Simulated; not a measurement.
# What a trial cell of LiPt3 relaxes into

Computed with DFT PBE, scalar-relativistic, plane waves, PAW.

LiPt3 was placed on the anti-Na3As structure type (P6_3/mmc, No. 194), with Li in place of As, Pt in place of Na, at a guessed volume.

The final relaxation ran on this input, with the default PAW datasets:

```yaml
crystal:
  lattice:
    - [4.1945197686, 0.0, 0.0]
    - [-2.0972598843, 3.6325606763, 0.0]
    - [0.0, 0.0, 7.8467221949]
  atoms:
    - { symbol: Li, position: [0.3333333333, 0.6666666667, 0.25] }
    - { symbol: Li, position: [0.6666666667, 0.3333333333, 0.75] }
    - { symbol: Pt, position: [0.0, 0.0, 0.25] }
    - { symbol: Pt, position: [0.0, 0.0, 0.75] }
    - { symbol: Pt, position: [0.3333333333, 0.6666666667, 0.5746963472] }
    - { symbol: Pt, position: [0.6666666667, 0.3333333333, 0.0746963472] }
    - { symbol: Pt, position: [0.3333333333, 0.6666666667, 0.9253036528] }
    - { symbol: Pt, position: [0.6666666667, 0.3333333333, 0.4253036528] }
basis:
  ecutwfc: 420
kpoints:
  mp_grid: { grid: [12, 12, 6] }
hamiltonian:
  xc: pbe
scf:
  occupations: { method: gaussian, width: 0.1 }
output:
  forces: true
  stress: true
  eigenvalues: true
relax:
  adjacent_minimum: "off"
  f_tol: 0.01
  max_steps: 80
  cell: { stress_tol: 0.05 }
```

Launched as:

```bash
dft run input.yaml --threads 1 --pin off --max-ram 2560MiB --backend cpu --events-out ev --progress --plain --runs-dir out
```

It took 4.8 min on 1 thread of Arm Neoverse N1, on a shared host, peak memory 0.68 GiB.

End of the output:

```
SCF converged after 9 iterations
Free energy (F): -75548.078184 eV
Harris-Foulkes:  -75548.078184 eV  (|F-HF|=1.46e-11)
Internal energy: -75548.043786 eV  (E = F + TS)
E sigma→0 (E₀):  -75548.060985 eV
Entropy (-TS):   -0.034398 eV (-4.300 meV/atom)
Fermi energy:    17.369746 eV
--- Per-component energies (eV) ---
  E_band       = -1417.844398
  E_kinetic    = 3873.615289
  E_local      = -11041.970913  (includes V_loc(G=0)·N_el)
  E_nonlocal   = 1135.658817
  E_hartree    = 4109.392630
  E_xc         = -1591.541329
  E_vxc        = -1843.517911  (∫ρ·V_xc dr)
  E_paw        = -56768.048950  (= ΣΔE_a)
  E_vpaw       = -1760.416095  (= ΣTr[D̂ρ^β])
  E_aug_tail   = 0.001154  (compensation charges beyond the density's cutoff)
  E_ewald      = -15265.150484
  E_smearing   = -0.034398  (= −TS)
  E_closure    =  0.000000  (closes the sum)
  Σ components = -75548.078184   (vs F -75548.078184, Δ=0.00e0)
--- Forces (eV/Å), atoms counted from 1 ---
  atom   1  Li     0.00000000     0.00000000     0.00000000
  atom   2  Li     0.00000000     0.00000000     0.00000000
  atom   3  Pt     0.00000000     0.00000000     0.00000000
  atom   4  Pt     0.00000000     0.00000000     0.00000000
  atom   5  Pt     0.00000000     0.00000000     0.00152287
  atom   6  Pt     0.00000000     0.00000000     0.00152287
  atom   7  Pt     0.00000000     0.00000000    -0.00152287
  atom   8  Pt     0.00000000     0.00000000    -0.00152287
  max |Σ_I F_I| component: 3.01e-17 eV/Å
--- Stress (GPa, compression-positive) ---
       -0.013826       0.000000       0.000000
        0.000000      -0.013826       0.000000
        0.000000       0.000000       0.014724
  P = ⅓ Tr σ = -0.0043 GPa (-0.043 kbar)
--- Relaxed structure (4 steps of the walk, 4 accepted, 1 SCFs on fresh bases) ---
  F+E_penalty+E_count = -75548.07818407 eV   max|allowed force component| = 1.523e-3 eV/Å   (the final SCF, on the basis selected at the relaxed cell)
  cell:  # Å, volume = 119.4172 Å³
    - [4.196374, 0.000000, 0.0]
    - [-2.098187, 3.634167, 0.0]
    - [0.0, 0.0, 7.830467]
  atoms:
    - { symbol: Li, position: [0.333333, 0.666667, 0.25] }
    - { symbol: Li, position: [0.666667, 0.333333, 0.75] }
    - { symbol: Pt, position: [0.000000, 0.000000, 0.25] }
    - { symbol: Pt, position: [0.000000, 0.000000, 0.75] }
    - { symbol: Pt, position: [0.333333, 0.666667, 0.576160] }
    - { symbol: Pt, position: [0.666667, 0.333333, 0.076160] }
    - { symbol: Pt, position: [0.333333, 0.666667, 0.923840] }
    - { symbol: Pt, position: [0.666667, 0.333333, 0.423840] }
```

Total energies depend on the potentials used, so only differences within one code and one set of settings carry meaning.

The result has space group P6_3/mmc (No. 194). Around Li lie 5 Pt at 2.42–2.55 Å and 6 Pt at 2.78 Å; around Pt on Wyckoff site b (2 atoms of the primitive cell) lie 3 Li at 2.42 Å and 6 Pt at 2.78 Å; Pt on Wyckoff site f (4 atoms of the primitive cell) is coordinated by 1 Li at 2.55 Å, 7 Pt at 2.70–2.78 Å and 3 Li at 2.78 Å.

Against the elements it lies at -0.07 eV/atom. Energies over the elements count from the elements' standard structures at the same level, with no empirical corrections.

For metals, differences of a few meV/atom aren't resolved. Spin–orbit coupling is left out.

Symmetry constrained the relaxation, so the result can be a saddle point.